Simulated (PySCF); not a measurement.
## Two-photon absorption: SMILES C#CCN(C)C, C$_{5}$H$_{9}$N

Geometry:
| atom | x (Å) | y (Å) | z (Å) |
| --- | --- | --- | --- |
| C1 | 1.399 | -2.566 | -0.954 |
| C2 | 0.681 | -1.767 | -0.397 |
| C3 | -0.175 | -0.805 | 0.294 |
| N4 | -0.479 | 0.370 | -0.493 |
| C5 | 0.692 | 1.137 | -0.836 |
| C6 | -1.501 | 1.171 | 0.126 |
| H7 | 2.031 | -3.279 | -1.450 |
| H8 | 0.302 | -0.550 | 1.271 |
| H9 | -1.125 | -1.308 | 0.546 |
| H10 | 0.417 | 1.951 | -1.524 |
| H11 | 1.427 | 0.496 | -1.344 |
| H12 | 1.191 | 1.594 | 0.050 |
| H13 | -1.194 | 1.599 | 1.109 |
| H14 | -1.769 | 2.010 | -0.533 |
| H15 | -2.409 | 0.570 | 0.291 |

The calculation used TDDFT CAM-B3LYP/def2-TZVPD excited states, vertical, gas phase (PySCF). Geometry: PBE0-D3(BJ)/def2-SVP.

(1) How strongly do the lowest singlets absorb one photon, and two photons of half the energy?

Results:

(1) δ for parallel linear polarisation; σ at the peak of a Lorentzian of half width 0.1 eV, single beam; Ω is circular over linear.
| state | E (eV) | f | photon λ (nm) | δ (au) | σ (GM) | Ω | main |
| --- | --- | --- | --- | --- | --- | --- | --- |
| S1 | 5.80 | 0.026 | 428 | 149 | 1.84 | 0.40 | HOMO→LUMO 0.86 |
| S2 | 6.28 | 0.002 | 395 | 11.9 | 0.17 | 0.44 | HOMO−1→LUMO+4 0.28, HOMO−1→LUMO+2 0.17 |
| S3 | 6.52 | 0.006 | 380 | 43.4 | 0.68 | 1.04 | HOMO→LUMO+2 0.66 |
| S4 | 6.67 | 0.004 | 372 | 23.7 | 0.39 | 1.32 | HOMO−2→LUMO+4 0.20, HOMO−1→LUMO+5 0.13 |
| S5 | 6.75 | 0.004 | 367 | 108 | 1.81 | 1.03 | HOMO→LUMO+1 0.55, HOMO→LUMO+3 0.19 |
| S6 | 6.82 | 0.003 | 363 | 16 | 0.27 | 1.50 | HOMO−2→LUMO+5 0.30, HOMO−2→LUMO+6 0.14 |

Time and hardware: the PySCF run behind this (15 atoms in its input) needed 54 s of wall time on one thread of AMD EPYC 9R14. The host was shared, so the time is rough.
